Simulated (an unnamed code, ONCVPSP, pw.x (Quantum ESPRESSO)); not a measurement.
**What a changed setting does to a pw.x run (fcc Pa)**

Potential: optimised norm-conserving Vanderbilt (ONCV), ONCVPSP 4.0.1.1 (patched build), PBE; core [Xe] 4f14 5d10, reference 5f2 6s2 6p6 6d1 7s2; waves: 6s+7s: rc 3.56 bohr, ncon 4, nbas 7, qcut 4.9 1/bohr, 2 projectors; 6p: rc 3.50 bohr, ncon 4, nbas 7, qcut 4.5 1/bohr, 2 projectors, debl 2.1 Ha; 6d: rc 3.82 bohr, ncon 4, nbas 9, qcut 3 1/bohr, 1 projector; 5f: rc 2.68 bohr, ncon 4, nbas 8, qcut 8.4 1/bohr, 2 projectors, debl 2 Ha; local part: polynomial inside 2.42 bohr (lpopt 5, dvloc0 0 Ha); core correction: Teter function, fcfact 3.75, rcfact 1.45. In the p channel the program set the typed energies aside and used -0.823, 0.050 Ha.

The reference run (k-mesh 12³, cutoffs 55/220 Ry, Fermi–Dirac 0.01 Ry, mixing_beta 0.4, conv_thr 1e-9, no spin) gives 0.81 GPa at 25.207 Å³/atom, where all-electron LAPW gives 0.66 GPa. This run, with its own iteration cap, changes diagonalization to cg.

```
&control
  calculation='scf', prefix='x', pseudo_dir='./', outdir='./tmp', tstress=.true., disk_io='none'
/
&system
  ibrav=0, nat=1, ntyp=1, ecutwfc=55, ecutrho=220, nbnd=14,
  occupations='smearing', smearing='fd', degauss=0.01
/
&electrons
  conv_thr=1e-09, mixing_beta=0.4, electron_maxstep=70, diagonalization='cg'
/
ATOMIC_SPECIES
Pa 1.0 Pa.UPF
CELL_PARAMETERS angstrom
  0.00000000 2.32718221 2.32718221
  2.32718221 0.00000000 2.32718221
  2.32718221 2.32718221 0.00000000
ATOMIC_POSITIONS crystal
Pa 0.0000 0.0000 0.0000
K_POINTS automatic
12 12 12 0 0 0
```

```bash
pw.x < Pa.scf.in > Pa.scf.out
```

Question: How does the run end?

Answer: It converges in 12 iterations; the free energy moves by +0.0 meV/atom and the pressure by -0.01 GPa. The result is that of the reference run.

```
Message from routine setup:
     using ibrav=0 with symmetry is DISCOURAGED, use correct ibrav instead
     lattice parameter (alat)  =       6.2193  a.u.
     unit-cell volume          =     170.1053 (a.u.)^3
     number of electrons       =        13.00
     number of Kohn-Sham states=           14
     kinetic-energy cutoff     =      55.0000  Ry
     charge density cutoff     =     220.0000  Ry
     scf convergence threshold =      1.0E-09
     Exchange-correlation= PBE
     number of k points=    72  Fermi-Dirac smearing, width (Ry)=  0.0100
     iteration #  1     ecut=    55.00 Ry     beta= 0.40
     total energy              =     -97.02051273 Ry
     estimated scf accuracy    <       0.36355125 Ry
     iteration #  2     ecut=    55.00 Ry     beta= 0.40
     total energy              =     -97.06227089 Ry
     estimated scf accuracy    <       0.01330005 Ry
     iteration #  3     ecut=    55.00 Ry     beta= 0.40
     total energy              =     -97.06804525 Ry
     estimated scf accuracy    <       0.00291546 Ry
     [... 6 iterations left out ...]
     iteration # 10     ecut=    55.00 Ry     beta= 0.40
     total energy              =     -97.06933112 Ry
     estimated scf accuracy    <       0.00000002 Ry
     iteration # 11     ecut=    55.00 Ry     beta= 0.40
     total energy              =     -97.06933112 Ry
     estimated scf accuracy    <          2.6E-09 Ry
     iteration # 12     ecut=    55.00 Ry     beta= 0.40
     the Fermi energy is    20.0238 ev
!    total energy              =     -97.06933112 Ry
     estimated scf accuracy    <          5.1E-10 Ry
     smearing contrib. (-TS)   =      -0.00771882 Ry
     The total energy is F=E-TS. E is the sum of the following terms:
     one-electron contribution =       5.88325579 Ry
     hartree contribution      =       7.35482225 Ry
     xc contribution           =     -22.20418945 Ry
     ewald contribution        =     -88.09550090 Ry
     convergence has been achieved in  12 iterations
          total   stress  (Ry/bohr**3)                   (kbar)     P=        8.01
     Message from routine punch:
     Nothing written, as per user request (disk_io='none')
```

The run took about 50 s on one core of a shared host (Neoverse-N1, 64 threads, 124 GiB, load 52).

The version of Quantum ESPRESSO was 7.5.
